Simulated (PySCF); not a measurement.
Input for PySCF: R-B3LYP/6-311+G** on C2H6O (SMILES CCO).

```python
from pyscf import gto, scf, dft, mp
from pyscf.data.elements import chemcore

mol = gto.M(
    atom='''
    C     0.10627768    1.30190163    3.88946145
    C    -0.26573410   -0.16433204    3.76023277
    O     0.54387969   -0.85828299    2.81156471
    H    -0.55684819    1.80556117    4.59648825
    H     0.03174193    1.80513665    2.92485074
    H     1.13009959    1.41547836    4.25690967
    H    -0.21462462   -0.66129672    4.73638981
    H    -1.28697466   -0.26858558    3.39238715
    H     1.46909995   -0.75187827    3.05878175
    ''',
    basis='6-311+g**',
    charge=0, spin=0, verbose=3, max_memory=1800)
mf = dft.RKS(mol, xc='b3lyp')
mf.conv_tol = 1e-8
mf.max_cycle = 100
mf.kernel()
if not mf.converged:
    mf = mf.newton().run(mf.mo_coeff, mf.mo_occ)
```

It printed:

```
converged SCF energy = -155.094901016367
```

The run converged.

Cost: very roughly 18 core-seconds.
